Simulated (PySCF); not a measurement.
# LiN (triplet) at other levels of theory

What do other methods print for LiN (triplet)?

Computed with PySCF 2.14.0. Level: method and basis as typed in the scripts.

7 further runs of the same task are left out: 7 that didn't finish.

## (1) The system as given

LiN (triplet): 2 atoms, charge 0, spin multiplicity 3.

Bond lengths: Li1–N2 1.940 Å.

## (2) The run that the others are compared with

input.py reads:

```python
from pyscf import gto, scf, mcscf

mol = gto.M(
    atom='Li 0 0 0; N 0 0 1.94',
    basis='jorge-dzp',
    charge=0,
    spin=2,
    symmetry=True,
    verbose=4,
)
mf = scf.ROHF(mol)
mf.kernel()
mc = mcscf.CASSCF(mf, 8, 8)
mc.kernel()
mc.analyze()
mf.dip_moment()
print('orbital energies (hartree):', mf.mo_energy[..., max(0, mol.nelec[1]-3):mol.nelec[0]+3].round(4))
```

Launch:

```bash
$ python input.py
```

Standard output:

```text
PySCF version 2.14.0

[INPUT] verbose = 4
[INPUT] num. atoms = 2
[INPUT] num. electrons = 10
[INPUT] charge = 0
[INPUT] spin (= nelec alpha-beta = 2S) = 2
[INPUT] symmetry True subgroup None
[INPUT] Mole.unit = angstrom
[INPUT] Symbol           X                Y                Z      unit          X                Y                Z       unit  Magmom
[INPUT]  1 Li     0.000000000000   0.000000000000   0.000000000000 AA    0.000000000000   0.000000000000   0.000000000000 Bohr   0.0
[INPUT]  2 N      0.000000000000   0.000000000000   1.940000000000 AA    0.000000000000   0.000000000000   3.666068681656 Bohr   0.0

nuclear repulsion = 5.7282069223299
point group symmetry = Coov
symmetry origin: [0.         0.         2.56624808]
symmetry axis x: [1. 0. 0.]
symmetry axis y: [0. 1. 0.]
symmetry axis z: [0. 0. 1.]
num. orbitals of irrep A1 = 14
num. orbitals of irrep E1x = 6
num. orbitals of irrep E1y = 6
num. orbitals of irrep E2x = 2
num. orbitals of irrep E2y = 2
number of shells = 14
number of NR pGTOs = 58
number of NR cGTOs = 30
basis = jorge-dzp
ecp = {}

******** <class 'pyscf.scf.hf_symm.SymAdaptedROHF'> ********
method = SymAdaptedROHF
initial guess = minao
damping factor = 0
level_shift factor = 0
DIIS = <class 'pyscf.scf.diis.CDIIS'>
diis_start_cycle = 1
diis_space = 8
diis_damp = 0
SCF conv_tol = 1e-09
SCF conv_tol_grad = None
SCF max_cycles = 50
direct_scf = True
direct_scf_tol = 1e-13
num. doubly occ = 4  num. singly occ = 2
Freeze 0 electrons in irreps []
    10 free electrons in irreps A1 E1x E1y E2x E2y
Set gradient conv threshold to 3.16228e-05
init E= -61.2733120972529
HOMO (E1y) = -0.208126662756587  LUMO (A1) = -0.0453428692249389
cycle= 1 E= -61.8101017204262  delta_E= -0.537  |g|= 0.0917  |ddm|= 0.96
HOMO (E1y) = -0.0697941731409084  LUMO (A1) = -0.0116676117652972
cycle= 2 E= -61.8148698644043  delta_E= -0.00477  |g|= 0.0388  |ddm|= 0.177
HOMO (E1y) = -0.0522871769879425  LUMO (A1) = -0.0096716115275477
cycle= 3 E= -61.8127858278927  delta_E= 0.00208  |g|= 0.0387  |ddm|= 0.19
HOMO (E1y) = -0.0641618213922363  LUMO (A1) = -0.00966999595774709
cycle= 4 E= -61.8156448220527  delta_E= -0.00286  |g|= 0.0178  |ddm|= 0.171
HOMO (E1y) = -0.0597021087150029  LUMO (A1) = -0.00975192316732532
cycle= 5 E= -61.8161695594343  delta_E= -0.000525  |g|= 0.00262  |ddm|= 0.0557
HOMO (E1y) = -0.057648279720467  LUMO (A1) = -0.00958786927538213
cycle= 6 E= -61.8161815785847  delta_E= -1.2e-05  |g|= 0.00169  |ddm|= 0.0133
HOMO (E1y) = -0.0578556211819168  LUMO (A1) = -0.00956840568355588
cycle= 7 E= -61.8161887700865  delta_E= -7.19e-06  |g|= 0.000473  |ddm|= 0.00407
HOMO (E1y) = -0.0580626127142464  LUMO (A1) = -0.00957933387258691
cycle= 8 E= -61.8161892885883  delta_E= -5.19e-07  |g|= 7.88e-05  |ddm|= 0.00141
HOMO (E1y) = -0.0581090624975005  LUMO (A1) = -0.00956708347189661
cycle= 9 E= -61.8161892991758  delta_E= -1.06e-08  |g|= 5.58e-05  |ddm|= 0.000348
HOMO (E1y) = -0.0580796321112725  LUMO (A1) = -0.00956507693634734
cycle= 10 E= -61.8161893064934  delta_E= -7.32e-09  |g|= 1.72e-05  |ddm|= 0.00024
HOMO (E1y) = -0.0580770518883557  LUMO (A1) = -0.00956293605969094
cycle= 11 E= -61.8161893072878  delta_E= -7.94e-10  |g|= 3.02e-06  |ddm|= 7.54e-05
HOMO (E1y) = -0.0580793369160133  LUMO (A1) = -0.00956277007739814
Extra cycle  E= -61.8161893072969  delta_E= -9.11e-12  |g|= 1.37e-06  |ddm|= 6.75e-06
converged SCF energy = -61.8161893072969

******** <class 'pyscf.mcscf.mc1step_symm.SymAdaptedCASSCF'> ********
CAS (5e+3e, 8o), ncore = 1, nvir = 21
max_cycle_macro = 50
max_cycle_micro = 4
conv_tol = 1e-07
conv_tol_grad = None
orbital rotation max_stepsize = 0.02
orbital rotation threshold for CI restart = 0.01
augmented hessian ah_max_cycle = 30
augmented hessian ah_conv_tol = 1e-12
augmented hessian ah_linear dependence = 1e-14
augmented hessian ah_level shift = 1e-08
augmented hessian ah_start_tol = 2.5
augmented hessian ah_start_cycle = 3
augmented hessian ah_grad_trust_region = 3
kf_trust_region = 3
kf_interval = 4
ci_response_space = 4
ci_grad_trust_region = 3
with_dep4 0
natorb = False
canonicalization = True
sorting_mo_energy = False
ao2mo_level = 2
internal_rotation = False
******** <class 'pyscf.fci.direct_spin1_symm.FCISolver'> ********
max. cycles = 50
conv_tol = 1e-08
davidson only = False
linear dependence = 1e-12
level shift = 0.001
max iter space = 12
nroots = 1
pspace_size = 400
spin = None
CI wfn symmetry = None
Symmetries of active orbitals: A1 A1 A1 E1x E1y A1 E1x E1y
Active space CI wfn symmetry = A2
CASCI E = -61.7112445143584  S^2 = 6.0000000
Set conv_tol_grad to 0.000316228
macro iter   1 ( 21 JK    4 micro), CASSCF E = -61.8060372027196  dE = -9.47926884e-02  S^2 = 2.0000000
               |grad[o]|=0.355  |grad[c]|=0.0861  |ddm|=0.0249  |maxRot[o]|=0.248
macro iter   2 ( 21 JK    4 micro), CASSCF E = -61.8282836042731  dE = -2.22464016e-02  S^2 = 2.0000000
               |grad[o]|=0.0813  |grad[c]|=0.0246  |ddm|=0.0666  |maxRot[o]|=0.306
macro iter   3 ( 21 JK    4 micro), CASSCF E = -61.8414507571365  dE = -1.31671529e-02  S^2 = 2.0000000
               |grad[o]|=0.0533  |grad[c]|=0.0249  |ddm|=0.0993  |maxRot[o]|=0.254
macro iter   4 ( 21 JK    4 micro), CASSCF E = -61.8490717686564  dE = -7.62101152e-03  S^2 = 2.0000000
               |grad[o]|=0.0548  |grad[c]|=0.0302  |ddm|=0.0749  |maxRot[o]|=0.241
macro iter   5 ( 21 JK    4 micro), CASSCF E = -61.8543921855778  dE = -5.32041692e-03  S^2 = 2.0000000
               |grad[o]|=0.0475  |grad[c]|=0.0248  |ddm|=0.059  |maxRot[o]|=0.253
macro iter   6 ( 12 JK    3 micro), CASSCF E = -61.8575666240674  dE = -3.17443849e-03  S^2 = 2.0000000
               |grad[o]|=0.0389  |grad[c]|=0.0394  |ddm|=0.0391  |maxRot[o]|=0.116
macro iter   7 ( 21 JK    4 micro), CASSCF E = -61.8595874352601  dE = -2.02081119e-03  S^2 = 2.0000000
               |grad[o]|=0.0305  |grad[c]|=0.208  |ddm|=0.0294  |maxRot[o]|=0.304
macro iter   8 ( 21 JK    4 micro), CASSCF E = -61.8613172902315  dE = -1.72985497e-03  S^2 = 2.0000000
               |grad[o]|=0.0333  |grad[c]|=0.0143  |ddm|=0.032  |maxRot[o]|=0.0821
macro iter   9 ( 12 JK    3 micro), CASSCF E = -61.8619767639287  dE = -6.59473697e-04  S^2 = 2.0000000
               |grad[o]|=0.0204  |grad[c]|=0.0698  |ddm|=0.0175  |maxRot[o]|=0.142
macro iter  10 ( 21 JK    4 micro), CASSCF E = -61.8625411827240  dE = -5.64418795e-04  S^2 = 2.0000000
               |grad[o]|=0.0157  |grad[c]|=0.016  |ddm|=0.0176  |maxRot[o]|=0.0471
macro iter  11 ( 21 JK    4 micro), CASSCF E = -61.8627924203015  dE = -2.51237578e-04  S^2 = 2.0000000
               |grad[o]|=0.011  |grad[c]|=0.016  |ddm|=0.0112  |maxRot[o]|=0.0276
macro iter  12 ( 21 JK    4 micro), CASSCF E = -61.8629083009619  dE = -1.15880660e-04  S^2 = 2.0000000
               |grad[o]|=0.00807  |grad[c]|=0.0162  |ddm|=0.0067  |maxRot[o]|=0.016
macro iter  13 ( 21 JK    4 micro), CASSCF E = -61.8629710812005  dE = -6.27802386e-05  S^2 = 2.0000000
               |grad[o]|=0.00638  |grad[c]|=0.0163  |ddm|=0.00452  |maxRot[o]|=0.0103
macro iter  14 ( 21 JK    4 micro), CASSCF E = -61.8630088043225  dE = -3.77231219e-05  S^2 = 2.0000000
               |grad[o]|=0.00532  |grad[c]|=0.0163  |ddm|=0.00328  |maxRot[o]|=0.00716
macro iter  15 ( 21 JK    4 micro), CASSCF E = -61.8630330205661  dE = -2.42162436e-05  S^2 = 2.0000000
               |grad[o]|=0.00463  |grad[c]|=0.0164  |ddm|=0.00235  |maxRot[o]|=0.00576
macro iter  16 ( 21 JK    4 micro), CASSCF E = -61.8630494292563  dE = -1.64086902e-05  S^2 = 2.0000000
               |grad[o]|=0.00418  |grad[c]|=0.0164  |ddm|=0.00184  |maxRot[o]|=0.00476
macro iter  17 ( 17 JK    4 micro), CASSCF E = -61.8630643776657  dE = -1.49484094e-05  S^2 = 2.0000000
               |grad[o]|=0.00388  |grad[c]|=0.0164  |ddm|=0.00144  |maxRot[o]|=0.0699
macro iter  18 (  7 JK    2 micro), CASSCF E = -61.8630724845819  dE = -8.10691623e-06  S^2 = 2.0000000
               |grad[o]|=0.00326  |grad[c]|=0.00924  |ddm|=0.000571  |maxRot[o]|=0.0699
macro iter  19 (  7 JK    2 micro), CASSCF E = -61.8630799514838  dE = -7.46690187e-06  S^2 = 2.0000000
               |grad[o]|=0.0028  |grad[c]|=0.00578  |ddm|=0.000605  |maxRot[o]|=0.0699
macro iter  20 (  7 JK    2 micro), CASSCF E = -61.8630868271246  dE = -6.87564079e-06  S^2 = 2.0000000
               |grad[o]|=0.00238  |grad[c]|=0.00266  |ddm|=0.000653  |maxRot[o]|=0.0699
macro iter  21 (  7 JK    2 micro), CASSCF E = -61.8630932512063  dE = -6.42408173e-06  S^2 = 2.0000000
               |grad[o]|=0.00198  |grad[c]|=0.000462  |ddm|=0.000745  |maxRot[o]|=0.0699
macro iter  22 (  7 JK    2 micro), CASSCF E = -61.8630995498346  dE = -6.29862832e-06  S^2 = 2.0000000
               |grad[o]|=0.0016  |grad[c]|=0.00181  |ddm|=0.000922  |maxRot[o]|=0.0699
macro iter  23 ( 16 JK    4 micro), CASSCF E = -61.8631045726363  dE = -5.02280166e-06  S^2 = 2.0000000
               |grad[o]|=0.00121  |grad[c]|=0.00378  |ddm|=0.0014  |maxRot[o]|=0.0899
macro iter  24 (  7 JK    2 micro), CASSCF E = -61.8631078422669  dE = -3.26963063e-06  S^2 = 2.0000000
               |grad[o]|=0.000808  |grad[c]|=0.00135  |ddm|=0.000466  |maxRot[o]|=0.0699
macro iter  25 (  6 JK    2 micro), CASSCF E = -61.8631101850845  dE = -2.34281758e-06  S^2 = 2.0000000
               |grad[o]|=0.00067  |grad[c]|=0.00126  |ddm|=0.000461  |maxRot[o]|= 0.05
macro iter  26 ( 15 JK    4 micro), CASSCF E = -61.8631110139880  dE = -8.28903509e-07  S^2 = 2.0000000
               |grad[o]|=0.000542  |grad[c]|=0.00639  |ddm|=0.000721  |maxRot[o]|=0.111
macro iter  27 (  7 JK    2 micro), CASSCF E = -61.8631129267294  dE = -1.91274145e-06  S^2 = 2.0000000
               |grad[o]|=0.000393  |grad[c]|=0.00153  |ddm|=0.000214  |maxRot[o]|=0.0699
macro iter  28 (  6 JK    2 micro), CASSCF E = -61.8631140050236  dE = -1.07829415e-06  S^2 = 2.0000000
               |grad[o]|=0.000328  |grad[c]|=0.00128  |ddm|=0.000247  |maxRot[o]|= 0.05
macro iter  29 ( 15 JK    4 micro), CASSCF E = -61.8631130720480  dE =  9.32975638e-07  S^2 = 2.0000000
               |grad[o]|=0.000264  |grad[c]|=0.00767  |ddm|=0.000377  |maxRot[o]|=0.121
macro iter  30 ( 21 JK    4 micro), CASSCF E = -61.8631132417250  dE = -1.69677058e-07  S^2 = 2.0000000
               |grad[o]|=0.000268  |grad[c]|=0.000217  |ddm|=7.76e-05  |maxRot[o]|=0.00041
macro iter  31 (  7 JK    2 micro), CASSCF E = -61.8631141339639  dE = -8.92238901e-07  S^2 = 2.0000000
               |grad[o]|=0.000222  |grad[c]|=0.000389  |ddm|=4.7e-05  |maxRot[o]|=0.0383
macro iter  32 (  7 JK    2 micro), CASSCF E = -61.8631149824509  dE = -8.48486970e-07  S^2 = 2.0000000
               |grad[o]|=0.000187  |grad[c]|=0.00115  |ddm|=8.04e-05  |maxRot[o]|=0.0518
macro iter  33 (  5 JK    1 micro), CASSCF E = -61.8631154436128  dE = -4.61161932e-07  S^2 = 2.0000000
               |grad[o]|=0.000145  |grad[c]|=0.00148  |ddm|=8.62e-05  |maxRot[o]|=0.0516
macro iter  34 (  5 JK    1 micro), CASSCF E = -61.8631155725962  dE = -1.28983331e-07  S^2 = 2.0000000
               |grad[o]|=0.000104  |grad[c]|=0.000285  |ddm|=8.09e-05  |maxRot[o]|=0.00709
macro iter  35 (  4 JK    1 micro), CASSCF E = -61.8631156469251  dE = -7.43289092e-08  S^2 = 2.0000000
               |grad[o]|=8.49e-05  |grad[c]|=0.00022  |ddm|=6.42e-05  |maxRot[o]|=0.00132
1-step CASSCF converged in  35 macro (491 JK 107 micro) steps
CASSCF canonicalization
Density matrix diagonal elements [1.9999715  1.98906969 1.91497978 0.98380322 0.98380322 0.08795462
 0.02020899 0.02020899]
CASSCF energy = -61.8631156469251
CASCI E = -61.8631156469251  E(CI) = -56.5269746531066  S^2 = 2.0000000
Natural occ [1.99999159 1.99258755 1.96044298 0.99126707 0.99126707 0.03895347
 0.01274514 0.01274514]
Natural orbital (expansion on meta-Lowdin AOs) in CAS space
               #1        #2        #3        #4        #5
0 Li 1s         -0.01591  -0.00706   0.00790   0.00000   0.00000
0 Li 2s          0.00638  -0.12049   0.30779   0.00000   0.00000
0 Li 3s          0.00034  -0.00888  -0.05156  -0.00000  -0.00000
0 Li 4s         -0.00041   0.01112   0.05743  -0.00000   0.00000
0 Li 2px         0.00000  -0.00000  -0.00000   0.13553  -0.00000
0 Li 2py         0.00000   0.00000   0.00000  -0.00000   0.13553
0 Li 2pz        -0.00102   0.01670  -0.06037  -0.00000  -0.00000
0 Li 3px        -0.00000  -0.00000   0.00000  -0.03400  -0.00000
0 Li 3py         0.00000   0.00000  -0.00000   0.00000  -0.03400
0 Li 3pz        -0.00057   0.01642   0.09696   0.00000   0.00000
0 Li 3dxy       -0.00000  -0.00000   0.00000   0.00000   0.00000
0 Li 3dyz        0.00000  -0.00000   0.00000   0.00000   0.06384
0 Li 3dz^2      -0.00078   0.01118   0.04149  -0.00000  -0.00000
0 Li 3dxz        0.00000  -0.00000  -0.00000   0.06384   0.00000
0 Li 3dx2-y2    -0.00000  -0.00000   0.00000   0.00000   0.00000
1 N 1s           0.99884   0.04537  -0.00078   0.00000   0.00000
1 N 2s           0.04395  -0.96544   0.17735   0.00000   0.00000
1 N 3s           0.00220  -0.01720   0.01045  -0.00000  -0.00000
1 N 4s          -0.00165   0.00705  -0.00347  -0.00000   0.00000
1 N 2px          0.00000   0.00000   0.00000   0.98216   0.00000
1 N 2py          0.00000   0.00000   0.00000   0.00000   0.98216
1 N 2pz         -0.00953   0.22262   0.91483   0.00000   0.00000
1 N 3px         -0.00000   0.00000   0.00000   0.10667  -0.00000
1 N 3py         -0.00000   0.00000   0.00000  -0.00000   0.10667
1 N 3pz         -0.00075   0.02267   0.12484  -0.00000  -0.00000
1 N 3dxy         0.00000  -0.00000   0.00000   0.00000  -0.00000
1 N 3dyz        -0.00000   0.00000  -0.00000   0.00000  -0.01961
1 N 3dz^2        0.00022   0.00142  -0.02020   0.00000   0.00000
1 N 3dxz         0.00000  -0.00000  -0.00000  -0.01961   0.00000
1 N 3dx2-y2      0.00000   0.00000  -0.00000   0.00000   0.00000
               #6        #7        #8
0 Li 1s         -0.00449   0.00000   0.00000
0 Li 2s         -0.58446   0.00000   0.00000
0 Li 3s          0.19229  -0.00000  -0.00000
0 Li 4s         -0.16698  -0.00000  -0.00000
0 Li 2px         0.00000   0.49245   0.00000
0 Li 2py        -0.00000  -0.00000   0.49245
0 Li 2pz         0.22051   0.00000  -0.00000
0 Li 3px        -0.00000  -0.14444  -0.00000
0 Li 3py         0.00000  -0.00000  -0.14444
0 Li 3pz        -0.27017   0.00000   0.00000
0 Li 3dxy       -0.00000   0.00000   0.00000
0 Li 3dyz       -0.00000   0.00000   0.32106
0 Li 3dz^2      -0.07174  -0.00000   0.00000
0 Li 3dxz        0.00000   0.32106   0.00000
0 Li 3dx2-y2    -0.00000   0.00000   0.00000
1 N 1s           0.00073   0.00000   0.00000
1 N 2s           0.12997   0.00000   0.00000
1 N 3s          -0.10543  -0.00000   0.00000
1 N 4s           0.03368  -0.00000   0.00000
1 N 2px          0.00000  -0.17934   0.00000
1 N 2py          0.00000   0.00000  -0.17934
1 N 2pz          0.31974   0.00000   0.00000
1 N 3px          0.00000   0.76904  -0.00000
1 N 3py         -0.00000  -0.00000   0.76904
1 N 3pz         -0.57909  -0.00000  -0.00000
1 N 3dxy        -0.00000   0.00000  -0.00000
1 N 3dyz         0.00000   0.00000  -0.09983
1 N 3dz^2        0.00655   0.00000   0.00000
1 N 3dxz        -0.00000  -0.09983   0.00000
1 N 3dx2-y2      0.00000   0.00000   0.00000
<mo_coeff-mcscf|mo_coeff-hf>  1      2       -0.99987221
<mo_coeff-mcscf|mo_coeff-hf>  2      1        0.99980167
<mo_coeff-mcscf|mo_coeff-hf>  3      3        0.99974248
<mo_coeff-mcscf|mo_coeff-hf>  4      4        0.99037292
<mo_coeff-mcscf|mo_coeff-hf>  5      5        0.99731796
<mo_coeff-mcscf|mo_coeff-hf>  6      6        0.99731796
<mo_coeff-mcscf|mo_coeff-hf>  7      14       0.57336414
<mo_coeff-mcscf|mo_coeff-hf>  7      20      -0.60288371
<mo_coeff-mcscf|mo_coeff-hf>  8      17       0.55116353
<mo_coeff-mcscf|mo_coeff-hf>  8      21       0.69286078
<mo_coeff-mcscf|mo_coeff-hf>  9      18       0.55116353
<mo_coeff-mcscf|mo_coeff-hf>  9      22       0.69286078
<mo_coeff-mcscf|mo_coeff-hf>  10     7       -0.85813976
<mo_coeff-mcscf|mo_coeff-hf>  10     10       0.42691784
<mo_coeff-mcscf|mo_coeff-hf>  11     10       0.87982921
<mo_coeff-mcscf|mo_coeff-hf>  12     8       -0.89894121
<mo_coeff-mcscf|mo_coeff-hf>  13     9       -0.89894121
<mo_coeff-mcscf|mo_coeff-hf>  14     11       0.99529738
<mo_coeff-mcscf|mo_coeff-hf>  15     15       0.99999979
<mo_coeff-mcscf|mo_coeff-hf>  16     16       0.99999979
<mo_coeff-mcscf|mo_coeff-hf>  17     12       0.83310342
<mo_coeff-mcscf|mo_coeff-hf>  17     17      -0.48210452
<mo_coeff-mcscf|mo_coeff-hf>  18     13       0.83310342
<mo_coeff-mcscf|mo_coeff-hf>  18     18      -0.48210452
<mo_coeff-mcscf|mo_coeff-hf>  19     14      -0.54279389
<mo_coeff-mcscf|mo_coeff-hf>  19     19       0.82183211
<mo_coeff-mcscf|mo_coeff-hf>  20     14       0.44118378
<mo_coeff-mcscf|mo_coeff-hf>  20     19       0.42797967
<mo_coeff-mcscf|mo_coeff-hf>  20     20       0.76518876
<mo_coeff-mcscf|mo_coeff-hf>  21     17      -0.65068162
<mo_coeff-mcscf|mo_coeff-hf>  21     21       0.70070981
<mo_coeff-mcscf|mo_coeff-hf>  22     18      -0.65068162
<mo_coeff-mcscf|mo_coeff-hf>  22     22       0.70070981
<mo_coeff-mcscf|mo_coeff-hf>  23     23       0.98734508
<mo_coeff-mcscf|mo_coeff-hf>  24     24       0.99970467
<mo_coeff-mcscf|mo_coeff-hf>  25     25       0.99999979
<mo_coeff-mcscf|mo_coeff-hf>  26     26       0.99999979
<mo_coeff-mcscf|mo_coeff-hf>  27     27       0.99447877
<mo_coeff-mcscf|mo_coeff-hf>  28     28       0.99447877
<mo_coeff-mcscf|mo_coeff-hf>  29     29       0.99962576
<mo_coeff-mcscf|mo_coeff-hf>  30     30       0.99999973
** Largest CI components **
  [alpha occ-orbitals] [beta occ-orbitals]            CI coefficient
  [0 1 2 3 4]          [0 1 2]                         0.942836497545
  [0 1 2 3 4]          [0 1 5]                        -0.202922171376
  [0 1 3 4 5]          [0 1 2]                        -0.153753232787
  [0 1 2 4 6]          [0 1 2]                        -0.109083681112
  [0 1 2 3 7]          [0 1 2]                         0.109083681112
 ** Mulliken pop on meta-lowdin orthogonal AOs  **
 ** Mulliken pop  **
pop of  0 Li 1s           1.99968
pop of  0 Li 2s           0.22844
pop of  0 Li 3s           0.00681
pop of  0 Li 4s           0.00780
pop of  0 Li 2px          0.02130
pop of  0 Li 2py          0.02130
pop of  0 Li 2pz          0.00961
pop of  0 Li 3px          0.00141
pop of  0 Li 3py          0.00141
pop of  0 Li 3pz          0.02183
pop of  0 Li 3dxy         0.00000
pop of  0 Li 3dyz         0.00535
pop of  0 Li 3dz^2        0.00383
pop of  0 Li 3dxz         0.00535
pop of  0 Li 3dx2-y2      0.00000
pop of  1 N 1s            1.99997
pop of  1 N 2s            1.92349
pop of  1 N 3s            0.00125
pop of  1 N 4s            0.00017
pop of  1 N 2px           0.95662
pop of  1 N 2py           0.95662
pop of  1 N 2pz           1.74365
pop of  1 N 3px           0.01882
pop of  1 N 3py           0.01882
pop of  1 N 3pz           0.04464
pop of  1 N 3dxy          0.00000
pop of  1 N 3dyz          0.00051
pop of  1 N 3dz^2         0.00081
pop of  1 N 3dxz          0.00051
pop of  1 N 3dx2-y2       0.00000
 ** Mulliken atomic charges  **
charge of    0Li =      0.66587
charge of    1N =     -0.66587
Mulliken spin population analysis on meta-Lowdin AOs:
 ** Mulliken pop on meta-lowdin orthogonal AOs  **
 ** Mulliken pop  **
pop of  0 Li 1s          -0.00000
pop of  0 Li 2s          -0.02136
pop of  0 Li 3s          -0.00114
pop of  0 Li 4s          -0.00108
pop of  0 Li 2px          0.02108
pop of  0 Li 2py          0.02108
pop of  0 Li 2pz         -0.00162
pop of  0 Li 3px          0.00139
pop of  0 Li 3py          0.00139
pop of  0 Li 3pz         -0.00296
pop of  0 Li 3dxy         0.00000
pop of  0 Li 3dyz         0.00524
pop of  0 Li 3dz^2       -0.00032
pop of  0 Li 3dxz         0.00524
pop of  0 Li 3dx2-y2      0.00000
pop of  1 N 1s           -0.00000
pop of  1 N 2s            0.00592
pop of  1 N 3s           -0.00017
pop of  1 N 4s           -0.00002
pop of  1 N 2px           0.95141
pop of  1 N 2py           0.95141
pop of  1 N 2pz           0.03581
pop of  1 N 3px           0.01807
pop of  1 N 3py           0.01807
pop of  1 N 3pz          -0.00843
pop of  1 N 3dxy          0.00000
pop of  1 N 3dyz          0.00050
pop of  1 N 3dz^2        -0.00001
pop of  1 N 3dxz          0.00050
pop of  1 N 3dx2-y2       0.00000
 ** Mulliken atomic charges  **
charge of    0Li =      2.97307
charge of    1N =      5.02693
spop of 0 Li 1s        -0.00000
spop of 0 Li 2s        -0.02136
spop of 0 Li 3s        -0.00114
spop of 0 Li 4s        -0.00108
spop of 0 Li 2px        0.02108
spop of 0 Li 2py        0.02108
spop of 0 Li 2pz       -0.00162
spop of 0 Li 3px        0.00139
spop of 0 Li 3py        0.00139
spop of 0 Li 3pz       -0.00296
spop of 0 Li 3dxy       0.00000
spop of 0 Li 3dyz       0.00524
spop of 0 Li 3dz^2     -0.00032
spop of 0 Li 3dxz       0.00524
spop of 0 Li 3dx2-y2    0.00000
spop of 1 N 1s         -0.00000
spop of 1 N 2s          0.00592
spop of 1 N 3s         -0.00017
spop of 1 N 4s         -0.00002
spop of 1 N 2px         0.95141
spop of 1 N 2py         0.95141
spop of 1 N 2pz         0.03581
spop of 1 N 3px         0.01807
spop of 1 N 3py         0.01807
spop of 1 N 3pz        -0.00843
spop of 1 N 3dxy        0.00000
spop of 1 N 3dyz        0.00050
spop of 1 N 3dz^2      -0.00001
spop of 1 N 3dxz        0.00050
spop of 1 N 3dx2-y2     0.00000
Mulliken atomic spins:
spin of  0Li =      0.02693
spin of  1N =      1.97307
Dipole moment(X, Y, Z, Debye):  0.00000,  0.00000, -7.64816
orbital energies (hartree): [-2.4711 -0.8221 -0.2968 -0.0581 -0.0581 -0.0096  0.0411  0.0411]
```

Wall time 6.9 s (1 thread, shared host).

Base result: E(SCF) = -61.816189 Eh, 11 cycles, E(CAS) − E(SCF) = -0.04693 Eh, μ = 7.65 D (of the SCF density).

The bond length is a typed value, not an optimised one. The triplet is typed in the script; nothing here shows that it is the ground state.

Natural occupations of the active orbitals: 2.00, 1.99, 1.96, 0.99, 0.99, 0.04, 0.01, 0.01. All lie within 0.1 of a whole number.

[end of part 1 of 3]
